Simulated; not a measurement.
# S4 (charge -2): harmonic frequencies at the relaxed geometry

At which frequencies does S4 (charge -2) vibrate? A script is to give harmonic frequencies at the relaxed geometry; the system is S4 (charge -2).

Computed with an electronic-structure code through its Python package. Level of theory: PBE0+D4/cc-pVDZ.

## Step 1: The structure

Bond lengths: S1–S2 2.064 Å, S2–S3 2.053 Å, S3–S4 2.064 Å. Angles: S1–S2–S3 105.8°, S2–S3–S4 105.8°.

No structure file is read: the coordinates are typed or built in the script.

## Step 2: Script

Contents of freq_s4.py:

```python
'''Vibrations and zero-point energy of S4(2-).'''

import itertools

import dft as az
from ase import Atoms
from ase.data import atomic_numbers, covalent_radii
from ase.thermochemistry import IdealGasThermo
import numpy as np

geometry_ang = [
    ('S', [-2.103, 0.7172, 0.2635]),
    ('S', [-0.8538, -0.7037, -0.5603]),
    ('S', [0.8442, -0.6886, 0.5927]),
    ('S', [2.1126, 0.6751, -0.2959]),
]
system = az.Crystal.molecule()
for symbol, xyz in geometry_ang:
    system = system.atom(symbol, xyz)

base = (
    system.calculation()
    .basis(gaussian='cc-pVDZ')
    .functional('pbe0', dispersion='d4')
    .charge(-2)  # electrons removed from the neutral system
)
symbols = [site.symbol for site in system.cartesian_sites]
start = np.array([site.position_ang for site in system.cartesian_sites], dtype=float)
r = base.relax(force_tolerance=0.003, max_steps=100).run().report
end = np.array(r['positions_ang'])

# pairs closer than 1.2 times the sum of covalent radii, before or after
radius = [covalent_radii[atomic_numbers[s]] for s in symbols]
span = lambda where, i, j: np.linalg.norm(where[i] - where[j])
bonded = [(i, j) for i, j in itertools.combinations(range(len(symbols)), 2) if min(span(start, i, j), span(end, i, j)) < 1.2 * (radius[i] + radius[j])]
print('pair        before    after (A)')
for i, j in bonded:
    print(f'{symbols[i]}{i}-{symbols[j]}{j}'.ljust(10), f'{span(start, i, j):8.4f} {span(end, i, j):8.4f}')

# frequencies need a stationary point, so they are taken at the relaxed geometry
minimum = az.Crystal.molecule()
for symbol, place in zip(symbols, end):
    minimum = minimum.atom(symbol, place.tolist())
vibrating = minimum.calculation()
vibrating = vibrating.basis(gaussian='cc-pVDZ').functional('pbe0', dispersion='d4')
vibrating = vibrating.charge(-2)
vibrating = vibrating.phonons(temperatures=(100, 500, 100))
vib = vibrating.run().report['vibrations']
sums = vib['harmonic_sums']
modes = [m['omega_inv_cm'] for m in sums['modes_at_gamma'] if m['rigid_motion'] == 'no']
print('frequencies (1/cm):', ' '.join(f'{w:.0f}' for w in modes))
print('imaginary modes:', sum(w < 0 for w in modes), ' zero-point energy:', round(sums['zero_point_energy_ev'], 4), 'eV')
# rigid rotor and ideal gas, symmetry number taken as one
gas = IdealGasThermo(vib_energies=[w / 8065.544 for w in modes if w > 0], geometry='linear' if len(modes) == 3 * len(symbols) - 5 else 'nonlinear',
                     atoms=Atoms(symbols, positions=end), symmetrynumber=1, spin=0.0)
print(f'H(298 K) - E = {gas.get_enthalpy(298.15, verbose=False):.4f} eV')
print(f'S(298 K, 1 bar) = {96485.33 * gas.get_entropy(298.15, 1e5, verbose=False):.1f} J/(mol K) with symmetry number 1')
```

## Step 3: What the engine is handed

The engine receives this input (first run):

```yaml
crystal:
  periodic: [false, false, false]
  atoms:
    - { symbol: S, position_ang: [-2.103, 0.7172, 0.2635] }
    - { symbol: S, position_ang: [-0.8538, -0.7037, -0.5603] }
    - { symbol: S, position_ang: [0.8442, -0.6886, 0.5927] }
    - { symbol: S, position_ang: [2.1126, 0.6751, -0.2959] }
basis:
  gaussian:
    orbitals: cc-pVDZ
hamiltonian:
  xc: pbe0
  dispersion: d4
total_charge: -2.0
relax:
  f_tol: 0.003
  max_steps: 100
```

## Step 4: Launch

The run is started by

```bash
$ python freq_s4.py
```

Log:

```text
pair        before    after (A)
S0-S1        2.0635   2.1067
S1-S2        2.0525   2.1444
S2-S3        2.0635   2.1067
frequencies (1/cm): 82 153 202 374 465 481
imaginary modes: 0  zero-point energy: 0.1089 eV
H(298 K) - E = 0.2876 eV
S(298 K, 1 bar) = 333.4 J/(mol K) with symmetry number 1
```

Run time: 60 s. Hardware: 1 thread of Arm Neoverse V1, shared host; peak memory 0.28 GiB.

## Step 5: What changed from run to run

The engine's inputs for the other runs:

Run 2, against run 1:

```diff
@@ -4,4 +4,4 @@
-    - { symbol: S, position_ang: [-2.103, 0.7172, 0.2635] }
-    - { symbol: S, position_ang: [-0.8538, -0.7037, -0.5603] }
-    - { symbol: S, position_ang: [0.8442, -0.6886, 0.5927] }
-    - { symbol: S, position_ang: [2.1126, 0.6751, -0.2959] }
+    - { symbol: S, position_ang: [-2.4371666982305924, 0.6461253433724066, 0.2581222172842211] }
+    - { symbol: S, position_ang: [-0.9428564481252794, -0.6285216039043685, -0.5038809140450936] }
+    - { symbol: S, position_ang: [0.9342631545964121, -0.617353671087375, 0.5328710162383736] }
+    - { symbol: S, position_ang: [2.445759991759459, 0.5997499316193367, -0.28711231947750104] }
@@ -15,3 +15,5 @@
-relax:
-  f_tol: 0.003
-  max_steps: 100
+phonons:
+  temperatures:
+    t_min: 100.0
+    t_max: 500.0
+    t_step: 100.0
```

## Step 6: The runs side by side

One row for each of the 2 runs:

```tsv
run	kind of run	energy from run 1 (eV)	SCF cycles in all	CPU time (s)
1	relaxation	0.0000	69	29
2	phonons	0.0000	90	30
```

## Step 7: Path of the relaxation of run 1

Relaxation path:

```csv
step,E - E(step 1) (eV),largest force component (eV/Å)
1,0.0000,0.9715
2,-0.2631,0.1463
3,-0.2799,0.0625
4,-0.2830,0.0913
5,-0.2928,0.0404
6,-0.2939,0.0216
7,-0.2939,0.0038
8,-0.2939,0.0005
```

Step 1 is the start.

Before: Bond lengths: S1–S2 2.064 Å, S2–S3 2.053 Å, S3–S4 2.064 Å. Angles: S1–S2–S3 105.8°, S2–S3–S4 105.8°.

After: Bond lengths: S1–S2 2.107 Å, S2–S3 2.144 Å, S3–S4 2.107 Å. Angles: S1–S2–S3 116.3°, S2–S3–S4 116.3°.

## Step 8: Harmonic frequencies

Frequencies (cm⁻¹; negative: imaginary): 82, 153, 202, 374, 465, 481.

## Step 9: Results

| quantity | value |
| --- | --- |
| runs compared | 2 |
| moves of the relaxation of run 1 | 7 |
| energy gained in run 1 | 0.294 eV |
| last largest force component of run 1 | 0.0005 eV/Å |
| highest frequency | 481 cm⁻¹ |
| imaginary modes | 0 |
| zero-point energy | 0.109 eV |

In words: Run 1: After 7 moves the largest shift is 0.342 Å. All frequencies are real, so the geometry is a minimum. The values are harmonic; measured fundamentals also hold anharmonic shifts, mostly downward for stretches. Caveats:
- The frequencies are harmonic and unscaled, in a modest basis.
- The entropy takes a symmetry number of 1; a symmetric molecule's is lower by R ln(sigma).
- Anions want diffuse functions, which this basis lacks.

A small anion of this charge may not be bound in the gas phase; the finite basis can hold electrons that would leave.
